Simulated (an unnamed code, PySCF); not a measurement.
Molecule: C$_{3}$ (charge 0, singlet). SMILES: [C]([C])[C]
Geometry: optimised at B3LYP-D3(BJ)/def2-TZVP (unnamed code).
Unstable Hartree-Fock reference: [C][C][C].

Quantity: enthalpy of formation at 298 K (from the atomisation energy, B3LYP-D3(BJ)/def2-TZVP harmonic zero-point and thermal terms from PySCF, and the atoms' enthalpies of formation in the G2/97 table; no spin-orbit terms, and no core term in the frozen-core levels), in kJ/mol. Correlated levels leave the core frozen unless marked. Open shells are spin-unrestricted. Spin-orbit coupling is left out. No relativistic terms. The coupled-cluster limit lacks core correlation, which all-electron functionals hold. Basis-set limits of correlation are two-point, X^-3; Hartree-Fock from the larger set.

```
level                                        program  enthalpy of formation at 298 K (kJ/mol)
------------------------------------  --------------  ---------------------------------------
HF/aug-cc-pVQZ                               unnamed                                   1334.5
revPBE-D4/def2-TZVPD                 unnamed + dftd4                                    772.1
r2SCAN-D3(BJ)/def2-TZVPD             unnamed + dftd3                                    826.6
B3LYP-D4/def2-TZVPD                  unnamed + dftd4                                    817.7
PBE0/STO-3G                                  unnamed                                    746.0
PBE0-D3(BJ)/def2-TZVP                unnamed + dftd3                                    809.8
PBE0-D3(BJ)/def2-TZVPD               unnamed + dftd3                                    809.8
r2SCANh-D4/def2-TZVPD                unnamed + dftd4                                    854.3
MN15/def2-TZVPD                                PySCF                                    811.0
HSE06-D3(BJ)/def2-TZVPD              unnamed + dftd3                                    807.5
wB97X/def2-TZVPD                             unnamed                                    852.4
B2GP-PLYP/def2-TZVPD                         unnamed                                    835.3
RI-MP2/aug-cc-pVQZ                           unnamed                                    786.1
RI-MP2/cc-pVTZ                               unnamed                                    818.1
SCS-MP2/cc-pVDZ                              unnamed                                    935.1
CCSD/cc-pVDZ                                 unnamed                                   1020.1
CCSD/cc-pVTZ                                 unnamed                                    946.7
CCSD(T)/STO-3G                               unnamed                                    954.3
CCSD(T)/6-31G                                unnamed                                   1026.5
CCSD(T)/cc-pVDZ                              unnamed                                    960.4
CCSD(T)/CBS(aug-cc-pVTZ,aug-cc-pVQZ)         unnamed                                    831.6
```
